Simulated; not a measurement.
## A saddle search, step by step

CH$_{3}$FOS, closed shell, CAM-B3LYP-D4/def2-SVP. Settings; a guess of the unstable mode was typed too, and convergence needs a confirmed negative curvature besides the force tolerance:

```yaml
hamiltonian: {xc: {name: CAM-B3LYP}, dispersion: d4}
saddle:
  f_tol: 0.1
  max_steps: 40
```

Start:

H1  (-0.954, 0.621, 0.217)
O2  (-0.475, 0.551, -0.862)
C3  (0.611, -0.096, -0.849)
H4  (1.027, -0.338, -1.723)
S5  (0.937, -0.934, 0.515)
H6  (-0.158, -0.316, 1.297)
F7  (-1.130, 0.509, 1.325)
(Å)

```tsv
step	energy less the last (meV)	largest force component (eV/Å)
1	656.4	5.110
2	135.2	1.372
3	40.3	0.728
4	13.1	0.617
5	5.8	0.386
6	1.5	0.143
7	0.2	0.028
8	0.0	0.001
```

Step 3, positions (Å) and forces (eV/Å):

```csv
atom,x,y,z,Fx,Fy,Fz
H1,-1.011,0.705,0.168,0.434,-0.404,0.236
O2,-0.494,0.609,-0.893,0.569,-0.352,0.017
C3,0.502,-0.166,-0.804,-0.601,0.567,-0.728
H4,1.076,-0.314,-1.743,-0.099,0.003,0.238
S5,1.024,-0.994,0.561,0.096,-0.081,0.215
H6,-0.121,-0.317,1.315,-0.157,0.135,-0.090
F7,-1.118,0.473,1.315,-0.241,0.132,0.111
```

Step 4, positions (Å) and forces (eV/Å):

| atom | x | y | z | Fx | Fy | Fz |
| --- | --- | --- | --- | --- | --- | --- |
| H1 | -0.979 | 0.676 | 0.181 | 0.081 | -0.095 | 0.122 |
| O2 | -0.492 | 0.608 | -0.895 | 0.467 | -0.280 | 0.192 |
| C3 | 0.506 | -0.160 | -0.811 | -0.617 | 0.401 | -0.562 |
| H4 | 1.072 | -0.315 | -1.744 | 0.064 | 0.000 | 0.008 |
| S5 | 1.014 | -0.986 | 0.559 | 0.221 | -0.158 | 0.245 |
| H6 | -0.135 | -0.305 | 1.302 | -0.146 | 0.087 | 0.062 |
| F7 | -1.129 | 0.478 | 1.328 | -0.070 | 0.045 | -0.067 |

Step 7, positions (Å) and forces (eV/Å):

```csv
atom,x,y,z,Fx,Fy,Fz
H1,-0.962,0.665,0.192,-0.020,0.017,0.017
O2,-0.479,0.611,-0.884,-0.014,0.022,-0.028
C3,0.503,-0.164,-0.827,0.003,0.000,0.000
H4,1.071,-0.319,-1.759,0.008,-0.009,-0.016
S5,1.021,-0.981,0.560,0.020,-0.017,0.021
H6,-0.154,-0.290,1.306,-0.017,0.008,0.011
F7,-1.143,0.473,1.330,0.018,-0.021,-0.005
```

Last step (8):

```xyz
7
angstrom
H -0.9627 0.6676 0.1939
O -0.4777 0.6140 -0.8852
C 0.5033 -0.1629 -0.8267
H 1.0693 -0.3226 -1.7598
S 1.0230 -0.9792 0.5610
H -0.1544 -0.2901 1.3071
F -1.1434 0.4693 1.3286
```

Hardware: 2 CPU threads of an AMD EPYC 9R45, shared host. Wall time about 32 s.
